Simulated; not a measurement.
in.yaml

```yaml
crystal:
  periodic: [false, false, false]
  atoms:
    - {symbol: B, position_ang: [0.000000, 0.000000, -1.472133]}
    - {symbol: C, position_ang: [0.000000, 0.000000, -0.102133]}
    - {symbol: Si, position_ang: [0.000000, 0.000000, 1.574267]}
basis:
  gaussian: {orbitals: STO-3G}
magnetization: {spin_polarized: false, initial_magnetization: 1}
hamiltonian: {xc: {name: PBE}}
correlation: {method: bccd_t, electrons: all, diis_vectors: 1}
accuracy: high
output: {forces: true}
```

```sh
$ dft run in.yaml --threads 1 --pin off --events-out ev --progress --plain --max-ram 2393MiB
```

(1) Roughly how long does this take on 1 thread of Arm Neoverse V1, shared host, and how much host memory?

```
327 factors; integrals over basis functions are off by at most 1.1e-8 eV
mean field evaluation 1: about -9459.5073 eV, gradient 3.3e1 eV
mean field evaluation 2: about -9459.4590 eV, gradient 3.3e1 eV
mean field evaluation 4: about -9460.9885 eV, gradient 2.7e1 eV
mean field evaluation 8: about -9464.7564 eV, gradient 3.7e0 eV
mean field evaluation 16: about -9464.8255 eV, gradient 5.1e-5 eV
mean field evaluation 32: about -9456.2084 eV, gradient 1.1e1 eV
mean field -9464.82548988 eV, -347.8259212638 hartree, gradient 5.3e-8 eV, S^2 0.750000; 0 other end points of the search recorded, 0 dependent functions left out
mean field evaluation 64: about -9445.9905 eV, gradient 1.7e0 eV
mean field evaluation 96: about -9446.2580 eV, gradient 2.7e-2 eV
reference -9445.46299481 eV, -347.1143626946 hartree; 13, 12 occupied and 6, 7 virtual orbitals, 327 factors
second order -5.03775270 eV of doubles, -0.41663342 eV of singles
cycle   1  -4.61265148 eV  change    8.1e-1 eV  update   1.7e-1
cycle   2  -5.04196395 eV  change   -4.3e-1 eV  update   9.3e-2
...
cycle  71  -5.22775925 eV  change    2.4e-8 eV  update   2.0e-8
cycle  72  -5.22775927 eV  change   -1.8e-8 eV  update   1.5e-8
cycle  73  -5.22775925 eV  change    1.3e-8 eV  update   1.2e-8
cycle  74  -5.22775926 eV  change   -9.2e-9 eV  update   9.8e-9
cycle  75  -5.22775926 eV  change    8.2e-9 eV  update   7.7e-9
cycle  76  -5.22775926 eV  change   -6.1e-9 eV  update   6.1e-9
cycle  77  -5.22775926 eV  change    4.7e-9 eV  update   4.8e-9
cycle  78  -5.22775926 eV  change   -2.8e-9 eV  update   4.0e-9
cycle  79  -5.22775926 eV  change    2.3e-9 eV  update   3.2e-9
cycle  80  -5.22775926 eV  change   -1.6e-9 eV  update   2.7e-9
perturbative correction -0.49555184 eV, -0.0182111942 hartree
the calculation of the forces begins
Total energy: -9451.18630591 eV, -347.3246904980 hartree
Atom 0 at     0.000000     0.000000    -1.472133 Å, force     0.000000    -0.000000     0.677139 eV/Å
Atom 1 at     0.000000     0.000000    -0.102133 Å, force    -0.000000    -0.000000    -0.603068 eV/Å
Atom 2 at     0.000000     0.000000     1.574267 Å, force     0.000000    -0.000000    -0.074072 eV/Å
Dipole moment:    -0.000000     0.000000     0.218711 e Å
```

Forces (eV/Å):
```
B    0.000  0.000  0.677
C    0.000  0.000 -0.603
Si   0.000  0.000 -0.074
```

Results:

(1) 6 s wall and 0.13 GiB.
